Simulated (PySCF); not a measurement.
# H2O: NMR shifts at several levels of theory, part 2 of 2

PySCF 2.14.0. Atoms count from 0. Earlier steps stand in the parts before.

## (8) NMR shieldings: LC-wPBE/pcJ-1

The job: settings as JSON, then the geometry in Å.

```
{"job": {"kind": "nmr", "xc": "LC-wPBE", "basis": "pcJ-1", "pop": false}, "charge": 0, "multiplicity": 1}
O      0.004291     0.378521    -0.002555
H     -0.768585    -0.189524    -0.011120
H      0.775774    -0.191535     0.001121
```

Method: GIAO LC-wPBE/pcJ-1 NMR shielding, non-relativistic, gas phase.

The log of the run:

```text
coarse grid: 2328 points
cycle   1  E = -76.3044891747  dE = -8.536e-02  |g| = 6.180e-01  |ddm| = 9.729e-01
cycle   2  E = -76.3187570986  dE = -1.427e-02  |g| = 5.888e-01  |ddm| = 5.169e-01
cycle   3  E = -76.3694617479  dE = -5.070e-02  |g| = 2.775e-02  |ddm| = 2.381e-01
cycle   4  E = -76.3695707145  dE = -1.090e-04  |g| = 5.429e-03  |ddm| = 1.356e-02
cycle   5  E = -76.3695791711  dE = -8.457e-06  |g| = 6.003e-04  |ddm| = 6.069e-03
final grid: 21952 points
cycle   6  E = -76.3866954643  dE = -6.711e-05  |g| = 2.506e-03  |ddm| = 5.164e-03
cycle   7  E = -76.3866957270  dE = -2.627e-07  |g| = 2.232e-04  |ddm| = 6.454e-04
cycle   8  E = -76.3866957375  dE = -1.046e-08  |g| = 8.526e-05  |ddm| = 1.705e-04
cycle   9  E = -76.3866957386  dE = -1.159e-09  |g| = 5.591e-05  |ddm| = 6.715e-05
cycle  10  E = -76.3866957392  dE = -5.383e-10  |g| = 5.879e-06  |ddm| = 3.193e-05
converged SCF energy = -76.3866957392

GIAO shielding tensors (ppm)
atom      isotropic    diamagn.    paramagn.     s11        s22        s33       span
  0 O      342.300     388.195     -45.895    319.825    343.612    363.464     43.639
  1 H       30.904      30.286       0.618     23.571     24.898     44.244     20.673
  2 H       30.903      30.282       0.621     23.570     24.898     44.241     20.671
```

Run time: 0.5 s. Hardware: 1 thread, shared host.

In short: δ O0 0.0, H1 0.99 ppm (means over like atoms).

## (9) NMR shieldings: HSE06/pcJ-1

The job: settings as JSON, then the geometry in Å.

```
{"job": {"kind": "nmr", "xc": "HSE06", "basis": "pcJ-1", "pop": false}, "charge": 0, "multiplicity": 1}
O      0.004291     0.378521    -0.002555
H     -0.768585    -0.189524    -0.011120
H      0.775774    -0.191535     0.001121
```

Level: GIAO HSE06/pcJ-1 NMR shielding, non-relativistic, gas phase.

The log of the run:

```text
coarse grid: 2328 points
cycle   1  E = -76.2570141449  dE =  8.223e-03  |g| = 6.814e-01  |ddm| = 9.817e-01
cycle   2  E = -76.1833396032  dE =  7.367e-02  |g| = 9.526e-01  |ddm| = 7.681e-01
cycle   3  E = -76.3366100120  dE = -1.533e-01  |g| = 2.456e-02  |ddm| = 4.622e-01
cycle   4  E = -76.3367048636  dE = -9.485e-05  |g| = 4.344e-03  |ddm| = 1.137e-02
cycle   5  E = -76.3367071837  dE = -2.320e-06  |g| = 4.243e-04  |ddm| = 1.577e-03
final grid: 21952 points
cycle   6  E = -76.3500201949  dE = -4.413e-05  |g| = 2.148e-03  |ddm| = 5.405e-03
cycle   7  E = -76.3500198008  dE =  3.940e-07  |g| = 2.195e-03  |ddm| = 1.704e-03
cycle   8  E = -76.3500206189  dE = -8.181e-07  |g| = 4.315e-04  |ddm| = 1.133e-03
cycle   9  E = -76.3500206459  dE = -2.694e-08  |g| = 1.186e-05  |ddm| = 1.804e-04
cycle  10  E = -76.3500206459  dE = -1.870e-11  |g| = 2.658e-06  |ddm| = 5.374e-06
converged SCF energy = -76.3500206459

GIAO shielding tensors (ppm)
atom      isotropic    diamagn.    paramagn.     s11        s22        s33       span
  0 O      337.974     388.020     -50.046    314.750    341.287    357.885     43.135
  1 H       30.967      30.123       0.844     23.671     25.051     44.180     20.509
  2 H       30.966      30.119       0.847     23.670     25.051     44.177     20.507
```

Wall time 0.6 s (1 thread, shared host).

In short: δ O0 0.0, H1 0.86 ppm (means over like atoms).

## (10) NMR shieldings: revPBE/pcJ-1

The job: settings as JSON, then the geometry in Å.

```
{"job": {"kind": "nmr", "xc": "revPBE", "basis": "pcJ-1", "pop": false}, "charge": 0, "multiplicity": 1}
O      0.004291     0.378521    -0.002555
H     -0.768585    -0.189524    -0.011120
H      0.775774    -0.191535     0.001121
```

With the program's defaults for keys left out, this is: GIAO revPBE/pcJ-1 NMR shielding, non-relativistic, gas phase.

The log of the run:

```text
coarse grid: 2328 points
cycle   1  E = -76.2820514244  dE =  5.539e-02  |g| = 7.619e-01  |ddm| = 9.915e-01
cycle   2  E = -76.0763029919  dE =  2.057e-01  |g| = 1.308e+00  |ddm| = 1.043e+00
cycle   3  E = -76.3818237744  dE = -3.055e-01  |g| = 3.413e-02  |ddm| = 7.138e-01
cycle   4  E = -76.3820308480  dE = -2.071e-04  |g| = 7.137e-03  |ddm| = 1.873e-02
cycle   5  E = -76.3820378340  dE = -6.986e-06  |g| = 7.969e-04  |ddm| = 3.016e-03
final grid: 21952 points
cycle   6  E = -76.4021508779  dE = -7.717e-05  |g| = 7.855e-03  |ddm| = 9.166e-03
cycle   7  E = -76.4021381880  dE =  1.269e-05  |g| = 1.122e-02  |ddm| = 7.820e-03
cycle   8  E = -76.4021574865  dE = -1.930e-05  |g| = 1.300e-03  |ddm| = 5.512e-03
cycle   9  E = -76.4021577775  dE = -2.910e-07  |g| = 2.262e-05  |ddm| = 6.227e-04
cycle  10  E = -76.4021577776  dE = -8.878e-11  |g| = 1.667e-06  |ddm| = 1.345e-05
converged SCF energy = -76.4021577776

GIAO shielding tensors (ppm)
atom      isotropic    diamagn.    paramagn.     s11        s22        s33       span
  0 O      336.454     387.344     -50.891    312.304    343.637    353.420     41.115
  1 H       31.432      30.395       1.036     24.294     25.813     44.188     19.895
  2 H       31.431      30.392       1.039     24.293     25.813     44.187     19.894
```

Wall time 0.4 s (1 thread, shared host).

In short: δ O0 0.0, H1 0.46 ppm (means over like atoms).

## (11) Nuclear shieldings: OLYP/pcJ-1

The job: settings as JSON, then the geometry in Å.

```
{"job": {"kind": "nmr", "xc": "OLYP", "basis": "pcJ-1", "pop": false}, "charge": 0, "multiplicity": 1}
O      0.004291     0.378521    -0.002555
H     -0.768585    -0.189524    -0.011120
H      0.775774    -0.191535     0.001121
```

Method: GIAO OLYP/pcJ-1 NMR shielding, non-relativistic, gas phase.

The log of the run:

```text
coarse grid: 2328 points
cycle   1  E = -76.2802516046  dE =  5.455e-02  |g| = 7.632e-01  |ddm| = 9.976e-01
cycle   2  E = -76.0766788531  dE =  2.036e-01  |g| = 1.293e+00  |ddm| = 1.090e+00
cycle   3  E = -76.3820491089  dE = -3.054e-01  |g| = 3.202e-02  |ddm| = 7.510e-01
cycle   4  E = -76.3822335519  dE = -1.844e-04  |g| = 7.237e-03  |ddm| = 1.845e-02
cycle   5  E = -76.3822405854  dE = -7.033e-06  |g| = 7.142e-04  |ddm| = 2.967e-03
final grid: 21952 points
cycle   6  E = -76.4029023665  dE = -8.426e-05  |g| = 1.183e-02  |ddm| = 1.289e-02
cycle   7  E = -76.4028693923  dE =  3.297e-05  |g| = 1.787e-02  |ddm| = 1.267e-02
cycle   8  E = -76.4029199790  dE = -5.059e-05  |g| = 1.256e-03  |ddm| = 8.722e-03
cycle   9  E = -76.4029202584  dE = -2.794e-07  |g| = 1.937e-05  |ddm| = 6.394e-04
cycle  10  E = -76.4029202584  dE = -6.152e-11  |g| = 2.255e-06  |ddm| = 1.169e-05
converged SCF energy = -76.4029202584

GIAO shielding tensors (ppm)
atom      isotropic    diamagn.    paramagn.     s11        s22        s33       span
  0 O      338.527     387.132     -48.605    314.968    347.708    352.904     37.936
  1 H       31.362      30.337       1.025     24.204     25.715     44.167     19.963
  2 H       31.361      30.333       1.028     24.203     25.715     44.165     19.962
```

Wall time 0.4 s (1 thread, shared host).

Key values: δ O0 0.0, H1 0.52 ppm (means over like atoms).

## (12) Nuclear shieldings: HCTH407/pcJ-1

The job: settings as JSON, then the geometry in Å.

```
{"job": {"kind": "nmr", "xc": "HCTH407", "basis": "pcJ-1", "pop": false}, "charge": 0, "multiplicity": 1}
O      0.004291     0.378521    -0.002555
H     -0.768585    -0.189524    -0.011120
H      0.775774    -0.191535     0.001121
```

Method: GIAO HCTH407/pcJ-1 NMR shielding, non-relativistic, gas phase.

The log of the run:

```text
coarse grid: 2328 points
cycle   1  E = -76.2910006029  dE =  5.783e-02  |g| = 7.948e-01  |ddm| = 9.973e-01
cycle   2  E = -76.0815281334  dE =  2.095e-01  |g| = 1.324e+00  |ddm| = 1.087e+00
cycle   3  E = -76.4008417822  dE = -3.193e-01  |g| = 3.166e-02  |ddm| = 7.393e-01
cycle   4  E = -76.4010205572  dE = -1.788e-04  |g| = 7.289e-03  |ddm| = 1.788e-02
cycle   5  E = -76.4010273589  dE = -6.802e-06  |g| = 9.173e-04  |ddm| = 2.903e-03
final grid: 21952 points
cycle   6  E = -76.4180875014  dE = -7.624e-05  |g| = 4.898e-03  |ddm| = 1.033e-02
cycle   7  E = -76.4180847194  dE =  2.782e-06  |g| = 5.516e-03  |ddm| = 3.924e-03
cycle   8  E = -76.4180891247  dE = -4.405e-06  |g| = 1.363e-03  |ddm| = 3.056e-03
cycle   9  E = -76.4180894408  dE = -3.160e-07  |g| = 2.884e-05  |ddm| = 6.432e-04
cycle  10  E = -76.4180894409  dE = -1.023e-10  |g| = 5.801e-06  |ddm| = 1.152e-05
converged SCF energy = -76.4180894409

GIAO shielding tensors (ppm)
atom      isotropic    diamagn.    paramagn.     s11        s22        s33       span
  0 O      336.487     387.390     -50.902    312.211    342.926    354.324     42.113
  1 H       31.225      30.253       0.972     24.051     25.543     44.080     20.029
  2 H       31.224      30.250       0.974     24.050     25.543     44.078     20.028
```

Wall time 0.4 s (1 thread, shared host).

This run: δ O0 0.0, H1 0.58 ppm (means over like atoms).

## (13) Nuclear shieldings: wB97X/pcJ-1

The job: settings as JSON, then the geometry in Å.

```
{"job": {"kind": "nmr", "xc": "wB97X", "basis": "pcJ-1", "pop": false}, "charge": 0, "multiplicity": 1}
O      0.004291     0.378521    -0.002555
H     -0.768585    -0.189524    -0.011120
H      0.775774    -0.191535     0.001121
```

Method: GIAO wB97X/pcJ-1 NMR shielding, non-relativistic, gas phase.

The log of the run:

```text
coarse grid: 2328 points
cycle   1  E = -76.3262509700  dE = -7.727e-02  |g| = 6.112e-01  |ddm| = 9.705e-01
cycle   2  E = -76.3371592780  dE = -1.091e-02  |g| = 5.956e-01  |ddm| = 5.239e-01
cycle   3  E = -76.3907625706  dE = -5.360e-02  |g| = 2.654e-02  |ddm| = 2.496e-01
cycle   4  E = -76.3908645569  dE = -1.020e-04  |g| = 5.334e-03  |ddm| = 1.253e-02
cycle   5  E = -76.3908720441  dE = -7.487e-06  |g| = 5.285e-04  |ddm| = 5.487e-03
final grid: 21952 points
cycle   6  E = -76.4064275090  dE = -5.578e-05  |g| = 3.497e-03  |ddm| = 8.128e-03
cycle   7  E = -76.4064278975  dE = -3.885e-07  |g| = 3.267e-03  |ddm| = 2.903e-03
cycle   8  E = -76.4064294836  dE = -1.586e-06  |g| = 1.879e-04  |ddm| = 1.402e-03
cycle   9  E = -76.4064294958  dE = -1.222e-08  |g| = 4.527e-05  |ddm| = 2.575e-04
cycle  10  E = -76.4064294970  dE = -1.149e-09  |g| = 6.372e-06  |ddm| = 9.676e-05
cycle  11  E = -76.4064294970  dE = -3.936e-11  |g| = 1.378e-06  |ddm| = 1.718e-05
converged SCF energy = -76.4064294970

GIAO shielding tensors (ppm)
atom      isotropic    diamagn.    paramagn.     s11        s22        s33       span
  0 O      339.634     388.451     -48.817    316.583    341.861    360.457     43.874
  1 H       30.978      30.235       0.743     23.673     25.036     44.224     20.551
  2 H       30.976      30.231       0.745     23.672     25.036     44.221     20.549
```

It took 0.4 s on 1 thread, shared host.

In short: δ O0 0.0, H1 0.96 ppm (means over like atoms).

## (14) Comparing the runs: NMR shifts

Isotropic shieldings (ppm), means over like atoms, with basis size and wall time:

| run | H1 | O0 | functions | time |
| --- | --- | --- | --- | --- |
| mPW1PW91/pcJ-1 | 30.99 | 337.2 | 47 | 0.4 s |
| WP04/pcJ-1 | 31.05 | 323.3 | 47 | 0.4 s |
| B97-2/pcJ-1 | 31.07 | 335.7 | 47 | 0.4 s |
| BHandHLYP/pcJ-1 | 30.74 | 338.5 | 47 | 0.4 s |
| CAM-B3LYP/pcJ-1 | 30.88 | 342.0 | 47 | 0.5 s |
| wB97X-D/pcJ-1 | 30.98 | 336.8 | 47 | 0.4 s |
| LC-wPBE/pcJ-1 | 30.90 | 342.3 | 47 | 0.5 s |
| HSE06/pcJ-1 | 30.97 | 338.0 | 47 | 0.6 s |
| revPBE/pcJ-1 | 31.43 | 336.5 | 47 | 0.4 s |
| OLYP/pcJ-1 | 31.36 | 338.5 | 47 | 0.4 s |
| HCTH407/pcJ-1 | 31.22 | 336.5 | 47 | 0.4 s |
| wB97X/pcJ-1 | 30.98 | 339.6 | 47 | 0.4 s |

## (15) What came out

What follows sums up all 2 parts.

```
                                                               quantity               value
¹H shifts against TMS (mPW1PW91/pcJ-1, means over atoms taken as alike)            0.88 ppm
                                       shieldings of O (mPW1PW91/pcJ-1)        O0 337.2 ppm
                                           range of the shielding of O0  323.3 to 342.3 ppm
```

In words: Single values in the summary come from the first run of each kind that ended normally (mPW1PW91/pcJ-1), which need not be the best level. At mPW1PW91/pcJ-1: The largest span, 44 ppm, is at O0, where the paramagnetic term is -51 ppm. In ppm, O0 moves most: its shielding spreads over 19.0 ppm, from 323.3 (WP04/pcJ-1) to 342.3 (LC-wPBE/pcJ-1).
